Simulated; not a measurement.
A nudged elastic band was laid between two geometries of CH5B + ClH (9 atoms, charge 0, multiplicity 1).

Computed with RKS B3LYP-D4/6-31G* in the program.

```yaml
movable_images: 5
climbing_image: yes
spring: 5.0 eV/Å²
optimiser: quadratic models (default)
start_path: through a guess of the saddle point
force_threshold: 0.05 eV/Å
iteration_limit: 60
end_points: relaxed
```

Initial state:

```xyz
9
Properties=species:S:1:pos:R:3
B 0.022 0.147 0.278
C 0.058 0.374 1.829
H -0.875 0.137 2.353
H 0.903 -0.101 2.342
H 0.206 1.462 1.955
H 1.038 0.018 -0.342
H -1.001 0.261 -0.333
Cl -0.315 -2.742 0.399
H -0.471 -2.743 1.680
```

Final state:

```xyz
9
Properties=species:S:1:pos:R:3
B -0.075 -0.624 -0.735
C -0.013 -0.012 2.622
H -0.889 0.285 3.204
H 0.877 0.007 3.256
H 0.122 0.688 1.791
H 1.030 -0.185 -0.755
H -1.056 0.047 -0.745
Cl -0.268 -2.367 -0.716
H -0.161 -1.025 2.237
```

Task: What changes between the two ends?

Result: Bonds broken: B1–C2, Cl8–H9. Bonds formed: B1–Cl8, C2–H9. CH5B + ClH becomes BClH2 + CH4.

Task: What energy profile does the band end with?

Result: The forces met the threshold. The highest image is number 2 of 0 to 6, 0.73 eV above the first end and 1.91 eV above the last; the last end lies 1.19 eV below the first. A vibrational analysis at the climbing image gives one clearly imaginary mode, 990i cm⁻¹: a first-order saddle point. The orbitals stay closed-shell, which can raise the energy where a bond breaks towards radicals; this wasn't checked here.

| image | path coordinate (Å) | energy (eV) | B1–C2 (Å) | Cl8–H9 (Å) | B1–Cl8 (Å) |
| --- | --- | --- | --- | --- | --- |
| 0 | 0.00 | 0.00 | 1.57 | 1.29 | 2.91 |
| 1 | 0.93 | 0.09 | 1.57 | 1.29 | 2.87 |
| 2 | 1.87 | 0.73 | 1.70 | 1.53 | 2.21 |
| 3 | 2.54 | -0.36 | 2.12 | 2.05 | 1.88 |
| 4 | 3.21 | -0.98 | 2.64 | 2.48 | 1.77 |
| 5 | 3.88 | -1.16 | 3.07 | 2.92 | 1.76 |
| 6 | 4.55 | -1.19 | 3.41 | 3.25 | 1.75 |

Task: What is the geometry of the highest image?

Result: 
```xyz
9
Properties=species:S:1:pos:R:3
B -0.021 -0.260 0.266
C -0.010 0.053 1.934
H -0.947 -0.037 2.491
H 0.830 -0.296 2.542
H 0.156 1.126 1.756
H 1.057 -0.164 -0.220
H -1.024 0.109 -0.248
Cl -0.309 -2.448 0.337
H -0.167 -1.271 1.302
```

Task: What are the harmonic wavenumbers there?

Result: 990i, 218, 358, 415, 524, 715, 772, 843, 958, 1085, 1091, 1203, 1326, 1489, 1507, 1625, 2667, 2782, 3035, 3112, 3155 cm⁻¹.

Run time: 2.8 min on 1 thread of Arm Neoverse V1, on a shared host, peak memory 0.12 GiB.
